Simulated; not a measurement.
HgI2 (P4₂/nmc, No. 137) was calculated with r²SCAN+rVV10 (plane waves, PAW).

Input:

Input:
```yaml
crystal:
  lattice:
    - [4.4281730528, 0.0, 0.0]
    - [0.0, 4.4281730528, 0.0]
    - [0.0, 0.0, 12.5541337756]
  atoms:
    - { symbol: Hg, position: [0.5, 0.5, 0.0] }
    - { symbol: Hg, position: [0.0, 0.0, 0.5] }
    - { symbol: I, position: [0.5, 0.0, 0.14151822] }
    - { symbol: I, position: [0.5, 0.0, 0.64151822] }
    - { symbol: I, position: [0.0, 0.5, 0.35848178] }
    - { symbol: I, position: [0.0, 0.5, 0.85848178] }
basis:
  ecutwfc: 560
  ecutrho_ratio: 4
  xc_grid: 3
kpoints:
  mp_grid: { grid: [8, 8, 4] }
hamiltonian:
  xc: r2scan
  dispersion: rvv10
  pseudopotentials: { kind: paw }
scf:
  occupations: { method: fermi_dirac, width: 0.01 }
output:
  forces: true
  stress: true
  eigenvalues: true
relax:
  f_tol: 0.004
  escape_saddle: false
  max_steps: 80
  cell: { stress_tol: 0.02, fix: [volume] }
```

The run printed, among other lines:

```
Relaxation: its limit of steps is 80 (relax.max_steps)
Crystal: 6 atoms, lattice volume = 246.170 Å³
Basis set: ecut = 560 eV, 7401 PW (Γ), exchange–correlation on 108×108×300 points (27 copies of the dense FFT grid, shifted against one another)
Bands: 65, of which v1, the nominal top of the filled ones, is band 54 counted from 1 (53 counted from 0)
Symmetry: 16 space group operations
Space group: P42/nmc (ITA 137), of the structure as read, at distance tolerance 6.3e-5 Å
k-points: 45 of 256
Functional: x = r2scan, c = r2scan + rvv10(b = 11.95, C = 0.0093); τ floored in thin density (d = 2e-4 eV/Å³)
SCF iter   1: F=—  HF=-57754.932057 eV  |F-HF|=—  |Δ(HF+E_count)|=         —  Δρ=4.80e-3  dr2=4.43e-2  dr2_τ=4.81e-2
SCF iter   2: F=—  HF=-57754.966552 eV  |F-HF|=—  |Δ(HF+E_count)|=   3.45e-2  Δρ=2.23e-3  dr2=7.87e-3  dr2_τ=1.48e-3
  ...
SCF 1 converged in 7 iterations: F = -57754.968933 eV  dr2 = 4.16e-8
Crystal: 6 atoms, lattice volume = 246.170 Å³
Basis set: ecut = 560 eV, 7377 PW (Γ), exchange–correlation on 108×108×300 points (27 copies of the dense FFT grid, shifted against one another)
Initial density: handed on by an earlier stage of this run
  ...
Crystal: 6 atoms, lattice volume = 246.170 Å³
SCF 3 converged in 5 iterations: F = -57754.973400 eV  dr2 = 2.58e-8
Crystal: 6 atoms, lattice volume = 246.170 Å³
SCF 4 converged in 5 iterations: F = -57754.973443 eV  dr2 = 9.51e-10
Crystal: 6 atoms, lattice volume = 246.170 Å³
Basis set: ecut = 560 eV, 7385 PW (Γ), exchange–correlation on 108×108×300 points (27 copies of the dense FFT grid, shifted against one another)
SCF 5 converged in 9 iterations: F = -57754.973495 eV  dr2 = 9.38e-12
Crystal: 6 atoms, lattice volume = 246.170 Å³
SCF iter   4: F=—  HF=-57754.973503 eV  |F-HF|=—  |Δ(HF+E_count)|=   9.52e-9  Δρ=2.16e-7  dr2=3.87e-11  dr2_τ=4.45e-11
SCF iter   5: F=-57754.973503 eV  HF=-57754.973503 eV  |F-HF|=7.28e-12  |Δ(HF+E_count)|=  1.46e-11  Δρ=6.01e-8  dr2=2.93e-12  dr2_τ=1.35e-12
SCF 6 converged in 5 iterations: F = -57754.973503 eV  dr2 = 2.93e-12
SCF converged after 5 iterations
Free energy (F): -57754.973503 eV
Internal energy: -57754.973503 eV  (E = F + TS)
E sigma→0 (E₀):  -57754.973503 eV
Fermi energy:    5.655308 eV
--- Forces (eV/Å), atoms counted from 1 ---
  atom   1  Hg     0.00000000     0.00000000     0.00000000
  atom   2  Hg     0.00000000     0.00000000     0.00000000
  atom   3  I      0.00000000     0.00000000    -0.00014853
  atom   4  I      0.00000000     0.00000000    -0.00014853
  atom   5  I      0.00000000     0.00000000     0.00014853
  atom   6  I      0.00000000     0.00000000     0.00014853
--- Stress (GPa, compression-positive) ---
       -0.270242       0.000000       0.000000
        0.000000      -0.270242       0.000000
        0.000000       0.000000      -0.269352
  P = ⅓ Tr σ = -0.2699 GPa (-2.699 kbar)
```

The cell is one volume of an energy–volume scan, off the minimum.

The PAW data were made under PBE.

Note: the relaxation could not lower the start's symmetry, so the cell can be a saddle point above a distorted one. Note: the volume lies 5 % above that of the published cell.

The result took very roughly 12 core-minutes.

The program is a code for electronic structure.
